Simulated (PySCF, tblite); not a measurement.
# C₄H₈O: protonation, part 2 of 2

tblite 0.8.0 and PySCF 2.14.0. Atoms count from 0.

## 11. Single point (C₄H₉O+): wB97X-D3(BJ)/def2-TZVP

Geometry: PBE0-D3(BJ)/def2-SVP.

The job: settings as JSON, then the geometry in Å.

```
{"job": {"kind": "sp", "xc": "wB97X", "basis": "def2-TZVP", "d3": "d3bj", "grid": 2}, "charge": 1, "multiplicity": 1}
C     -0.440120     1.408919     0.113924
C      0.115720     0.033021    -0.328458
C     -0.845320    -1.111795     0.043038
C      1.373379    -0.152854     0.378350
O      2.520559    -0.212432    -0.136639
H     -0.638408     1.436550     1.195323
H     -1.395048     1.558684    -0.410286
H      0.231989     2.236185    -0.152586
H      0.300216     0.040939    -1.417645
H     -0.466815    -2.090880    -0.280720
H     -1.802217    -0.928259    -0.466186
H     -1.037924    -1.140450     1.125647
H      1.392784    -0.236364     1.477289
H      2.524288    -0.142828    -1.114120
```

The program printed:

```text
coarse grid: 11016 points
cycle   1  E = -232.8920834048  dE =  1.015e+00  |g| = 5.944e-01  |ddm| = 2.462e+00
cycle   2  E = -232.9103884238  dE = -1.831e-02  |g| = 6.148e-01  |ddm| = 7.510e-01
cycle   3  E = -232.9765651287  dE = -6.618e-02  |g| = 8.651e-02  |ddm| = 2.987e-01
cycle   4  E = -232.9777905698  dE = -1.225e-03  |g| = 3.157e-02  |ddm| = 7.306e-02
cycle   5  E = -232.9779917874  dE = -2.012e-04  |g| = 4.954e-03  |ddm| = 3.618e-02
cycle   6  E = -232.9779993587  dE = -7.571e-06  |g| = 1.598e-03  |ddm| = 9.318e-03
final grid: 104392 points
cycle   7  E = -232.9659950319  dE = -4.912e-05  |g| = 4.713e-03  |ddm| = 3.594e-02
cycle   8  E = -232.9659955699  dE = -5.380e-07  |g| = 4.710e-03  |ddm| = 5.577e-03
cycle   9  E = -232.9659995679  dE = -3.998e-06  |g| = 6.075e-04  |ddm| = 2.423e-03
cycle  10  E = -232.9659996278  dE = -5.992e-08  |g| = 2.254e-04  |ddm| = 6.004e-04
cycle  11  E = -232.9659996408  dE = -1.295e-08  |g| = 3.606e-05  |ddm| = 2.660e-04
cycle  12  E = -232.9659996413  dE = -4.950e-10  |g| = 1.239e-05  |ddm| = 6.673e-05
converged SCF energy = -232.9659996413
```

It took 9.1 s on 1 thread of Intel Xeon 6975P-C, shared host; peak memory 0.69 GiB.

## 12. Single point (C4H8O): wB97X-D3(BJ)/def2-TZVP in N,N-dimethylformamide

Geometry: PBE0-D3(BJ)/def2-SVP.

The job: settings as JSON, then the geometry in Å.

```
{"job": {"kind": "sp", "xc": "wB97X", "basis": "def2-TZVP", "d3": "d3bj", "grid": 2, "solvent": "N,N-dimethylformamide"}, "charge": 0, "multiplicity": 1}
C     -0.332435     1.360540    -0.031404
C      0.130518    -0.045091    -0.411539
C     -0.850619    -1.114310     0.064166
C      1.489062    -0.301173     0.194021
O      2.500755    -0.494511    -0.422319
H     -0.399764     1.475491     1.062932
H     -1.330742     1.562799    -0.447653
H      0.356529     2.129309    -0.411868
H      0.262379    -0.112427    -1.503278
H     -0.538943    -2.120897    -0.252455
H     -1.854609    -0.925689    -0.344526
H     -0.935255    -1.114701     1.163377
H      1.493908    -0.295115     1.320028
```

The program printed:

```text
final grid: 99016 points
cycle   1  E = -232.6561092689  dE = -9.351e-04  |g| = 3.757e-02  |ddm| = 1.540e-01
cycle   2  E = -232.6560796488  dE =  2.962e-05  |g| = 4.475e-02  |ddm| = 5.701e-02
cycle   3  E = -232.6564155646  dE = -3.359e-04  |g| = 3.972e-03  |ddm| = 2.644e-02
cycle   4  E = -232.6564255434  dE = -9.979e-06  |g| = 6.963e-04  |ddm| = 1.532e-02
cycle   5  E = -232.6564258008  dE = -2.575e-07  |g| = 2.463e-04  |ddm| = 2.774e-03
cycle   6  E = -232.6564258249  dE = -2.408e-08  |g| = 8.202e-05  |ddm| = 9.075e-04
cycle   7  E = -232.6564258281  dE = -3.211e-09  |g| = 1.324e-05  |ddm| = 4.550e-04
converged SCF energy = -232.6564258281
```

Wall time 7.8 s (1 thread of Intel Xeon 6975P-C, shared host); peak memory 0.78 GiB.

## 13. Single point (C4H9O+): wB97X-D3(BJ)/def2-TZVP in N,N-dimethylformamide

Geometry: PBE0-D3(BJ)/def2-SVP.

The job: settings as JSON, then the geometry in Å.

```
{"job": {"kind": "sp", "xc": "wB97X", "basis": "def2-TZVP", "d3": "d3bj", "grid": 2, "solvent": "N,N-dimethylformamide"}, "charge": 1, "multiplicity": 1}
C     -0.440120     1.408919     0.113924
C      0.115720     0.033021    -0.328458
C     -0.845320    -1.111795     0.043038
C      1.373379    -0.152854     0.378350
O      2.520559    -0.212432    -0.136639
H     -0.638408     1.436550     1.195323
H     -1.395048     1.558684    -0.410286
H      0.231989     2.236185    -0.152586
H      0.300216     0.040939    -1.417645
H     -0.466815    -2.090880    -0.280720
H     -1.802217    -0.928259    -0.466186
H     -1.037924    -1.140450     1.125647
H      1.392784    -0.236364     1.477289
H      2.524288    -0.142828    -1.114120
```

The program printed:

```text
final grid: 104392 points
cycle   1  E = -233.0661789070  dE = -1.813e-03  |g| = 2.255e-02  |ddm| = 2.304e-01
cycle   2  E = -233.0663266069  dE = -1.477e-04  |g| = 1.728e-02  |ddm| = 6.179e-02
cycle   3  E = -233.0663865743  dE = -5.997e-05  |g| = 5.049e-03  |ddm| = 1.344e-02
cycle   4  E = -233.0663958436  dE = -9.269e-06  |g| = 2.067e-03  |ddm| = 1.074e-02
cycle   5  E = -233.0663974066  dE = -1.563e-06  |g| = 4.127e-04  |ddm| = 4.208e-03
cycle   6  E = -233.0663975054  dE = -9.883e-08  |g| = 1.292e-04  |ddm| = 8.105e-04
cycle   7  E = -233.0663975184  dE = -1.300e-08  |g| = 4.575e-05  |ddm| = 3.958e-04
cycle   8  E = -233.0663975196  dE = -1.171e-09  |g| = 1.143e-05  |ddm| = 8.988e-05
converged SCF energy = -233.0663975196
```

Run time: 9.3 s. Hardware: 1 thread of Intel Xeon 6975P-C, shared host; peak memory 0.79 GiB.

## 14. Protonation: wB97X-D3(BJ)/def2-TZVP

This step combines the energies above: geometries from PBE0-D3(BJ)/def2-SVP, zero-point and thermal terms from PBE0-D3(BJ)/def2-SVP.

The job: settings as JSON, then the geometry in Å.

```
{"job": {"kind": "pa", "geom": {"xc": "PBE0", "basis": "def2-SVP", "d3": "d3bj", "grid": 1}, "hess": 1, "level": {"xc": "wB97X", "basis": "def2-TZVP", "d3": "d3bj", "solvents": ["N,N-dimethylformamide"]}}, "charge": 0, "multiplicity": 1}
C     -0.332435     1.360540    -0.031404
C      0.130518    -0.045091    -0.411539
C     -0.850619    -1.114310     0.064166
C      1.489062    -0.301173     0.194021
O      2.500755    -0.494511    -0.422319
H     -0.399764     1.475491     1.062932
H     -1.330742     1.562799    -0.447653
H      0.356529     2.129309    -0.411868
H      0.262379    -0.112427    -1.503278
H     -0.538943    -2.120897    -0.252455
H     -1.854609    -0.925689    -0.344526
H     -0.935255    -1.114701     1.163377
H      1.493908    -0.295115     1.320028
```

Output (the driver's rows laid out field by field):

```text
protonation site by site, wB97X-D3(BJ)/def2-TZVP // PBE0-D3(BJ)/def2-SVP

row 1
  formula                 C4H9O
  charge                  1
  multiplicity            1
  smiles                  CC(C)C=[OH+]
  kept                    yes
  pieces                  1
  point_group             C1
  atom                    4
  element                 O
  electronic              832.79
  enthalpy                803.41
  free_energy             772.51
  solution                N,N-dimethylformamide 1016.1
  share_gas               1.0
  share_solution          N,N-dimethylformamide 1.0
```

Run time: 6.4 min. Hardware: 1 thread of Intel Xeon 6975P-C, shared host; peak memory 0.79 GiB.

Energy given off on adding a proton (kJ/mol, gas phase, 298 K for the thermal columns):

```csv
site,product,electronic,enthalpy,free energy
O4,CC(C)C=[OH+],832.8,803.4,772.5
```

Free energies in a continuum (kJ/mol, same sign; the bare proton is left unsolvated, so these are no solution acidities or basicities): N,N-dimethylformamide: O4 1016.1.

## 15. Outcome

This closing draws on all 2 parts.

| quantity | value |
| --- | --- |
| strongest single infrared mode (GFN2-xTB) | 1798 cm⁻¹, 304 km/mol |
| zero-point energy (GFN2-xTB) | 69.5 kcal/mol |
| rotational constants (main isotopes) | 7.71, 3.74, 2.83 GHz |
| proton affinity (−ΔH), O4 (wB97X-D3(BJ)/def2-TZVP) | 803.4 kJ/mol |

**Reading.** No mode is imaginary among the 33: a minimum at this level. The strongest single mode, at 1798 cm⁻¹, moves mainly C3 and O4. Unscaled tight-binding wavenumbers are off by several per cent, some by more. Its intensities can rank the bands wrongly. The optimisation took 4 steps and gained 0.033 eV; among the close pairs (by a distance rule), C3–H12 changed most, from 1.110 to 1.126 Å (PBE0/def2-SVP). The proton affinity (−ΔH) at O4 is 803.4 kJ/mol at wB97X-D3(BJ)/def2-TZVP; zero-point and thermal terms move it by -29.4 kJ/mol from the electronic value.
